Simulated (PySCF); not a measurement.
**Core-level binding energies of `CC(C)S`**

Compound: C₃H₈S.
Cartesian coordinates in Å at the PBE0-D3(BJ)/def2-SVP level; atoms count from 1:
```xyz
12
C3H8S angstrom
C      0.8239    1.0085   -0.2925
C      0.1557   -0.0888    0.5200
C     -1.2793   -0.3487    0.0901
S      1.1518   -1.6262    0.5399
H      0.2552    1.9498   -0.2160
H      0.8676    0.7323   -1.3590
H      1.8514    1.1913    0.0514
H      0.1623    0.2013    1.5849
H     -1.3177   -0.6826   -0.9598
H     -1.7474   -1.1258    0.7104
H     -1.8809    0.5719    0.1705
H      1.0728   -1.8656   -0.7887
```

Computed with delta-SCF UKS SCAN, pcX-2 on the ionised atom, pcseg-1 elsewhere, spin-free X2C (PySCF 2.14.0). Binding energies are ΔSCF values: E(core-ionised, relaxed orbitals) − E(ground state) at a fixed geometry, referred to the vacuum level.

Give the core binding energies atom by atom.

| atom(s) | environment | level | binding energy (eV) | above the level's lowest (eV) | count |
| --- | --- | --- | --- | --- | --- |
| S4 | thiol sulfur | S 1s | 2477.00 | 0.00 | 1 |
| C2 | sp3 carbon bound to sulfur | C 1s | 291.45 | +0.66 | 1 |
| C1/C3 | methyl carbon | C 1s | 290.79 | 0.00 | 2 |

Lowest listed C 1s: C1/C3, bonded to C and 3 H. Highest, 0.66 eV above it: C2, bonded to S, 2 C and H.

Which photon energy gives electrons from C 1s of C1/C3 a kinetic energy of 20 eV, and what is their de Broglie wavelength?

hν = 290.79 + 20 = 310.79 eV, recoil neglected; λ = 12.264 Å/√(E/eV) = 2.74 Å.

Which effective nuclear charge Zeff reproduces each element's mean 1s value in the hydrogen-like formula E = 13.606 eV × Zeff²?

C (Z = 6): mean 291.0 eV, Zeff = 4.62, Z − Zeff = 1.38; S (Z = 16): mean 2477.0 eV, Zeff = 13.49, Z − Zeff = 2.51. Means run over the listed sites, weighted by atom count.

The first atom of each set that the bonding makes equivalent was ionised and stands for the set. Not every level is listed. The structure is a single PBE0-D3(BJ)/def2-SVP conformer in the gas phase; no vibrational or solvent corrections.

Time: 21 s of wall time; peak memory 0.43 GiB. Hardware: Arm Neoverse V1, one thread, shared host with 32 logical CPUs at a one-minute load of 9.7.
